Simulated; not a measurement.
# Nudged elastic band run: BFH₄O

Input file:

```yaml
crystal:
  periodic: [false, false, false]
  atoms:
    - { symbol: B, position_ang: [0.085506, -0.539066, -0.082864] }
    - { symbol: F, position_ang: [0.022991, -0.84206, 1.204654] }
    - { symbol: H, position_ang: [1.131345, -0.297186, -0.574626] }
    - { symbol: O, position_ang: [-1.029867, -0.512627, -0.818835] }
    - { symbol: H, position_ang: [-1.826978, -0.719966, -0.337554] }
    - { symbol: H, position_ang: [-0.410223, 2.449116, 0.815386] }
    - { symbol: H, position_ang: [-0.227473, 2.121388, 1.451539] }
basis:
  gaussian: { orbitals: def2-TZVP }
hamiltonian:
  xc: { name: BHLYP }
  dispersion: d4
neb:
  order_check: false
  images: 9
  f_tol: 0.03
  max_iterations: 60
  final_atoms:
    - { symbol: B, position_ang: [0.28192337, 0.54681486, -0.64467441] }
    - { symbol: F, position_ang: [-1.25286697, 0.32798972, 2.63567389] }
    - { symbol: H, position_ang: [0.52247803, 0.18826973, -1.74976819] }
    - { symbol: O, position_ang: [-0.58719558, -0.15641514, 0.11373414] }
    - { symbol: H, position_ang: [-0.96717151, -0.92501845, -0.3012998] }
    - { symbol: H, position_ang: [0.76569049, 1.50459165, -0.14989067] }
    - { symbol: H, position_ang: [-1.01755683, 0.17336662, 1.75392504] }
  initial_path:
    images:
      - { positions_ang: [[0.085506, -0.539066, -0.082864], [0.022991, -0.84206, 1.204654], [1.131345, -0.297186, -0.574626], [-1.029867, -0.512627, -0.818835], [-1.826978, -0.719966, -0.337554], [-0.410223, 2.449116, 0.815386], [-0.227473, 2.121388, 1.451539]] }
      - { positions_ang: [[0.0691388, -0.43309082, -0.06331813], [0.01333519, -0.66272147, 1.30040201], [1.11394221, -0.24433489, -0.57203882], [-1.06489759, -0.41709101, -0.79721769], [-1.80551092, -0.75048573, -0.36583449], [-0.36588962, 2.24121695, 0.73780332], [-0.21481708, 1.92610597, 1.4179038]] }
      - { positions_ang: [[0.0527716, -0.32711565, -0.04377227], [0.00367938, -0.48338293, 1.39615002], [1.09653943, -0.19148377, -0.56945164], [-1.09992819, -0.32155502, -0.77560038], [-1.78404383, -0.78100546, -0.39411497], [-0.32155624, 2.0333179, 0.66022063], [-0.20216116, 1.73082394, 1.3842686]] }
      - { positions_ang: [[0.0364044, -0.22114047, -0.0242264], [-0.00597643, -0.3040444, 1.49189803], [1.07913664, -0.13863266, -0.56686446], [-1.13495878, -0.22601903, -0.75398306], [-1.76257675, -0.8115252, -0.42239546], [-0.27722286, 1.82541885, 0.58263795], [-0.18950523, 1.53554191, 1.3506334]] }
      - { positions_ang: [[0.0200372, -0.11516529, -0.00468053], [-0.01563224, -0.12470586, 1.58764604], [1.06173386, -0.08578155, -0.56427729], [-1.16998937, -0.13048304, -0.73236575], [-1.74110966, -0.84204493, -0.45067594], [-0.23288948, 1.6175198, 0.50505527], [-0.17684931, 1.34025987, 1.3169982]] }
      - { positions_ang: [[0.00367, -0.00919012, 0.01486534], [-0.02528805, 0.05463267, 1.68339405], [1.04433107, -0.03293044, -0.56169011], [-1.20501997, -0.03494705, -0.71074844], [-1.71964258, -0.87256466, -0.47895643], [-0.1885561, 1.40962075, 0.42747259], [-0.16419339, 1.14497784, 1.283363]] }
      - { positions_ang: [[0.05932067, 0.10201088, -0.11704261], [-0.27080383, 0.10930408, 1.87385002], [0.93996047, 0.0113096, -0.79930572], [-1.08145509, -0.05924067, -0.54585192], [-1.56914836, -0.88305542, -0.4434251], [0.00229322, 1.42861493, 0.31199993], [-0.33486608, 0.9506556, 1.37747541]] }
      - { positions_ang: [[0.11497135, 0.21321188, -0.24895056], [-0.51631961, 0.16397549, 2.06430599], [0.83558986, 0.05554963, -1.03692134], [-0.95789021, -0.08353428, -0.38095541], [-1.41865415, -0.89354618, -0.40789378], [0.19314254, 1.44760911, 0.19652728], [-0.50553876, 0.75633335, 1.47158782]] }
      - { positions_ang: [[0.17062202, 0.32441287, -0.38085851], [-0.7618354, 0.2186469, 2.25476195], [0.73121925, 0.09978966, -1.27453696], [-0.83432534, -0.1078279, -0.21605889], [-1.26815993, -0.90403693, -0.37236245], [0.38399185, 1.46660329, 0.08105463], [-0.67621145, 0.56201111, 1.56570023]] }
      - { positions_ang: [[0.22627269, 0.43561387, -0.51276646], [-1.00735118, 0.27331831, 2.44521792], [0.62684864, 0.14402969, -1.51215258], [-0.71076046, -0.13212152, -0.05116238], [-1.11766572, -0.91452769, -0.33683113], [0.57484117, 1.48559747, -0.03441802], [-0.84688414, 0.36768887, 1.65981263]] }
      - { positions_ang: [[0.28192337, 0.54681486, -0.64467441], [-1.25286697, 0.32798972, 2.63567389], [0.52247803, 0.18826973, -1.74976819], [-0.58719558, -0.15641514, 0.11373414], [-0.96717151, -0.92501845, -0.3012998], [0.76569049, 1.50459165, -0.14989067], [-1.01755683, 0.17336662, 1.75392504]] }
```

Launched with:

```bash
$ dft run input.yaml --threads 4 --pin off --max-ram 5120MiB --backend cpu --events-out ev --progress --plain --runs-dir out
```

Output, in part (warnings, iteration lines):

```
NEB end point (image 0): max|allowed force component| = 9.173e-3 eV/Å (the criterion of neb.relax_end_points is 1.000e-2)
NEB end point (image 10): max|allowed force component| = 9.431e-3 eV/Å (the criterion of neb.relax_end_points is 1.000e-2)
NEB iter   1: max|band force component| = 1.932e1 eV/Å  barrier→ = 5.1002 eV  barrier← = 3.9495 eV  Δτ_max = 0.2000 Å  (279 SCF iters)
NEB iter   2: max|band force component| = 3.848e0 eV/Å  barrier→ = 2.8352 eV  barrier← = 1.6845 eV  Δτ_max = 0.1984 Å  (322 SCF iters)
NEB iter   3: max|band force component| = 2.430e0 eV/Å  barrier→ = 2.9012 eV  barrier← = 1.7504 eV  Δτ_max = 0.1979 Å  (313 SCF iters)
NEB iter   4: max|band force component| = 3.184e0 eV/Å  barrier→ = 2.7248 eV  barrier← = 1.5741 eV  Δτ_max = 0.1010 Å  (318 SCF iters)
NEB iter   5: max|band force component| = 1.546e0 eV/Å  barrier→ = 2.2983 eV  barrier← = 1.1476 eV  Δτ_max = 0.1950 Å  (273 SCF iters)
NEB iter   6: max|band force component| = 2.558e0 eV/Å  barrier→ = 2.0686 eV  barrier← = 0.9179 eV  Δτ_max = 0.0985 Å  (304 SCF iters)
NEB iter   7: max|band force component| = 1.043e0 eV/Å  barrier→ = 2.1572 eV  barrier← = 1.0065 eV  Δτ_max = 0.1973 Å  (271 SCF iters)
NEB iter   8: max|band force component| = 1.432e0 eV/Å  barrier→ = 2.5119 eV  barrier← = 1.3612 eV  Δτ_max = 0.1000 Å  (299 SCF iters)
NEB iter   9: max|band force component| = 1.291e0 eV/Å  barrier→ = 2.2774 eV  barrier← = 1.1267 eV  Δτ_max = 0.1004 Å  (275 SCF iters)
NEB iter  10: max|band force component| = 1.042e0 eV/Å  barrier→ = 2.5385 eV  barrier← = 1.3877 eV  Δτ_max = 0.0941 Å  (289 SCF iters)
NEB iter  11: max|band force component| = 6.719e-1 eV/Å  barrier→ = 2.4582 eV  barrier← = 1.3074 eV  Δτ_max = 0.0971 Å  (274 SCF iters)
NEB iter  12: max|band force component| = 8.616e-1 eV/Å  barrier→ = 2.4533 eV  barrier← = 1.3025 eV  Δτ_max = 0.0502 Å  (284 SCF iters)
NEB iter  13: max|band force component| = 6.546e-1 eV/Å  barrier→ = 2.3303 eV  barrier← = 1.1796 eV  Δτ_max = 0.0444 Å  (273 SCF iters)
NEB iter  14: max|band force component| = 6.447e-1 eV/Å  barrier→ = 2.2436 eV  barrier← = 1.0929 eV  Δτ_max = 0.0464 Å  (279 SCF iters)
NEB iter  15: max|band force component| = 6.138e-1 eV/Å  barrier→ = 2.0488 eV  barrier← = 0.8981 eV  Δτ_max = 0.1001 Å  (278 SCF iters)
NEB iter  16: max|band force component| = 9.815e-1 eV/Å  barrier→ = 1.9304 eV  barrier← = 0.7797 eV  Δτ_max = 0.0501 Å  (277 SCF iters)
NEB iter  17: max|band force component| = 8.810e-1 eV/Å  barrier→ = 2.0536 eV  barrier← = 0.9029 eV  Δτ_max = 0.0506 Å  (275 SCF iters)
NEB iter  18: max|band force component| = 1.431e0 eV/Å  barrier→ = 2.1848 eV  barrier← = 1.0341 eV  Δτ_max = 0.0251 Å  (275 SCF iters)
NEB iter  19: max|band force component| = 7.135e-1 eV/Å  barrier→ = 2.2390 eV  barrier← = 1.0882 eV  Δτ_max = 0.0504 Å  (277 SCF iters)
NEB iter  20: max|band force component| = 1.031e0 eV/Å  barrier→ = 2.3657 eV  barrier← = 1.2150 eV  CI = image 5  Δτ_max = 0.0507 Å  (275 SCF iters)
NEB iter  21: max|band force component| = 1.389e0 eV/Å  barrier→ = 2.3171 eV  barrier← = 1.1664 eV  CI = image 5  Δτ_max = 0.0502 Å  (275 SCF iters)
NEB iter  22: max|band force component| = 1.390e0 eV/Å  barrier→ = 2.4443 eV  barrier← = 1.2936 eV  CI = image 5  Δτ_max = 0.1019 Å  (277 SCF iters)
NEB iter  23: max|band force component| = 6.787e-1 eV/Å  barrier→ = 2.5741 eV  barrier← = 1.4234 eV  CI = image 5  Δτ_max = 0.1006 Å  (276 SCF iters)
NEB iter  24: max|band force component| = 3.451e-1 eV/Å  barrier→ = 2.5548 eV  barrier← = 1.4041 eV  CI = image 5  Δτ_max = 0.1000 Å  (270 SCF iters)
NEB iter  25: max|band force component| = 2.561e-1 eV/Å  barrier→ = 2.5455 eV  barrier← = 1.3948 eV  CI = image 5  Δτ_max = 0.0540 Å  (273 SCF iters)
NEB iter  26: max|band force component| = 2.910e-1 eV/Å  barrier→ = 2.5417 eV  barrier← = 1.3909 eV  CI = image 5  Δτ_max = 0.0270 Å  (277 SCF iters)
NEB iter  27: max|band force component| = 1.891e-1 eV/Å  barrier→ = 2.5403 eV  barrier← = 1.3896 eV  CI = image 5  Δτ_max = 0.0224 Å  (278 SCF iters)
NEB iter  28: max|band force component| = 1.200e-1 eV/Å  barrier→ = 2.5395 eV  barrier← = 1.3888 eV  CI = image 5  Δτ_max = 0.0270 Å  (282 SCF iters)
NEB iter  29: max|band force component| = 4.244e-1 eV/Å  barrier→ = 2.5393 eV  barrier← = 1.3886 eV  CI = image 5  Δτ_max = 0.0135 Å  (285 SCF iters)
NEB iter  30: max|band force component| = 2.324e-1 eV/Å  barrier→ = 2.5392 eV  barrier← = 1.3885 eV  CI = image 5  Δτ_max = 0.0270 Å  (288 SCF iters)
NEB iter  31: max|band force component| = 1.086e-1 eV/Å  barrier→ = 2.5392 eV  barrier← = 1.3885 eV  CI = image 5  Δτ_max = 0.0335 Å  (286 SCF iters)
NEB iter  32: max|band force component| = 1.132e-1 eV/Å  barrier→ = 2.5392 eV  barrier← = 1.3885 eV  CI = image 5  Δτ_max = 0.0167 Å  (284 SCF iters)
NEB iter  33: max|band force component| = 3.619e-2 eV/Å  barrier→ = 2.5392 eV  barrier← = 1.3885 eV  CI = image 5  Δτ_max = 0.0298 Å  (287 SCF iters)
NEB iter  34: max|band force component| = 2.830e-1 eV/Å  barrier→ = 2.5392 eV  barrier← = 1.3885 eV  CI = image 5  Δτ_max = 0.0150 Å  (284 SCF iters)
NEB iter  35: max|band force component| = 1.642e-1 eV/Å  barrier→ = 2.5392 eV  barrier← = 1.3885 eV  CI = image 5  Δτ_max = 0.0150 Å  (285 SCF iters)
NEB iter  36: max|band force component| = 1.377e-1 eV/Å  barrier→ = 2.5392 eV  barrier← = 1.3885 eV  CI = image 5  Δτ_max = 0.0150 Å  (283 SCF iters)
NEB iter  37: max|band force component| = 2.361e-1 eV/Å  barrier→ = 2.5392 eV  barrier← = 1.3885 eV  CI = image 5  Δτ_max = 0.0299 Å  (287 SCF iters)
NEB iter  38: max|band force component| = 3.078e-1 eV/Å  barrier→ = 2.5392 eV  barrier← = 1.3885 eV  CI = image 5  Δτ_max = 0.0599 Å  (285 SCF iters)
NEB iter  39: max|band force component| = 3.876e-1 eV/Å  barrier→ = 2.5392 eV  barrier← = 1.3885 eV  CI = image 5  Δτ_max = 0.1200 Å  (282 SCF iters)
NEB iter  40: max|band force component| = 3.103e-1 eV/Å  barrier→ = 2.5392 eV  barrier← = 1.3885 eV  CI = image 5  Δτ_max = 0.1970 Å  (279 SCF iters)
NEB iter  41: max|band force component| = 2.256e-1 eV/Å  barrier→ = 2.5392 eV  barrier← = 1.3885 eV  CI = image 5  Δτ_max = 0.2000 Å  (280 SCF iters)
NEB iter  42: max|band force component| = 1.015e0 eV/Å  barrier→ = 2.5392 eV  barrier← = 1.3885 eV  CI = image 5  Δτ_max = 0.0998 Å  (286 SCF iters)
NEB iter  43: max|band force component| = 5.719e-1 eV/Å  barrier→ = 2.5392 eV  barrier← = 1.3885 eV  CI = image 5  Δτ_max = 0.1000 Å  (279 SCF iters)
NEB iter  44: max|band force component| = 4.060e-1 eV/Å  barrier→ = 2.5392 eV  barrier← = 1.3885 eV  CI = image 5  Δτ_max = 0.0998 Å  (279 SCF iters)
NEB iter  45: max|band force component| = 8.474e-1 eV/Å  barrier→ = 2.5392 eV  barrier← = 1.3885 eV  CI = image 5  Δτ_max = 0.0499 Å  (279 SCF iters)
NEB iter  46: max|band force component| = 2.966e-1 eV/Å  barrier→ = 2.5392 eV  barrier← = 1.3885 eV  CI = image 5  Δτ_max = 0.0994 Å  (280 SCF iters)
NEB iter  47: max|band force component| = 2.608e-1 eV/Å  barrier→ = 2.5392 eV  barrier← = 1.3885 eV  CI = image 5  Δτ_max = 0.1952 Å  (278 SCF iters)
NEB iter  48: max|band force component| = 2.347e-1 eV/Å  barrier→ = 2.5392 eV  barrier← = 1.3885 eV  CI = image 5  Δτ_max = 0.2000 Å  (284 SCF iters)
NEB iter  49: max|band force component| = 5.853e-1 eV/Å  barrier→ = 2.5392 eV  barrier← = 1.3885 eV  CI = image 5  Δτ_max = 0.0993 Å  (286 SCF iters)
NEB iter  50: max|band force component| = 1.186e0 eV/Å  barrier→ = 2.5392 eV  barrier← = 1.3885 eV  CI = image 5  Δτ_max = 0.0498 Å  (279 SCF iters)
NEB iter  51: max|band force component| = 3.044e-1 eV/Å  barrier→ = 2.5392 eV  barrier← = 1.3885 eV  CI = image 5  Δτ_max = 0.1001 Å  (280 SCF iters)
NEB iter  52: max|band force component| = 2.945e-1 eV/Å  barrier→ = 2.5392 eV  barrier← = 1.3885 eV  CI = image 5  Δτ_max = 0.1002 Å  (282 SCF iters)
NEB iter  53: max|band force component| = 2.185e-1 eV/Å  barrier→ = 2.5392 eV  barrier← = 1.3885 eV  CI = image 5  Δτ_max = 0.0906 Å  (278 SCF iters)
NEB iter  54: max|band force component| = 2.713e-1 eV/Å  barrier→ = 2.5392 eV  barrier← = 1.3885 eV  CI = image 5  Δτ_max = 0.0979 Å  (283 SCF iters)
NEB iter  55: max|band force component| = 3.190e-1 eV/Å  barrier→ = 2.5392 eV  barrier← = 1.3885 eV  CI = image 5  Δτ_max = 0.1897 Å  (282 SCF iters)
NEB iter  56: max|band force component| = 4.963e-1 eV/Å  barrier→ = 2.5392 eV  barrier← = 1.3885 eV  CI = image 5  Δτ_max = 0.0393 Å  (286 SCF iters)
NEB iter  57: max|band force component| = 3.445e-1 eV/Å  barrier→ = 2.5392 eV  barrier← = 1.3885 eV  CI = image 5  Δτ_max = 0.0971 Å  (285 SCF iters)
NEB iter  58: max|band force component| = 4.661e-1 eV/Å  barrier→ = 2.5392 eV  barrier← = 1.3885 eV  CI = image 5  Δτ_max = 0.0496 Å  (280 SCF iters)
NEB iter  59: max|band force component| = 5.103e-1 eV/Å  barrier→ = 2.5392 eV  barrier← = 1.3885 eV  CI = image 5  Δτ_max = 0.0249 Å  (282 SCF iters)
NEB iter  60: max|band force component| = 2.232e-1 eV/Å  barrier→ = 2.5392 eV  barrier← = 1.3885 eV  CI = image 5  Δτ_max = 0.0499 Å  (284 SCF iters)
Error: NEB band did not converge after 60 iterations: max|band force component| = 2.23e-1 eV/Å (threshold 3.0e-2); raise `neb.max_iterations` in a new run, which can start from the last band evaluated (`neb.initial_path`, with `crystal.atoms` and `neb.final_atoms` set to its first and last images), …
```

It did not converge within its limit. The band didn't meet its force threshold, so its energies are provisional: the largest band force was still 0.22 eV/Å, and over the last iterations the top stayed at 2.54 eV. Neighbouring images lie up to 2.0 Å apart, so the band is torn or far too coarse. The orbitals stay closed-shell, which can raise the energy where a bond breaks towards radicals; this wasn't checked here.

Final band (atoms are numbered from 1 in the order of the input):

```csv
image,path coordinate (Å),energy (eV),B1–F2 (Å),H6–H7 (Å),B1–H6 (Å)
0,0.00,0.00,1.32,0.74,3.16
1,1.95,0.01,1.32,0.74,3.65
2,3.90,0.04,1.31,0.73,3.82
3,5.87,0.02,1.32,0.74,3.83
4,7.84,0.02,1.32,0.74,3.13
5,9.81,2.54,1.65,1.02,1.33
6,10.63,1.50,2.42,1.67,1.20
7,11.45,1.40,2.83,2.33,1.19
8,12.27,1.30,3.02,2.57,1.18
9,13.09,1.19,3.35,2.74,1.18
10,13.91,1.15,3.63,2.93,1.18
```

Time of the run: 5 min on 4 threads of Arm Neoverse V2, with other jobs on the host, peak memory 0.19 GiB.
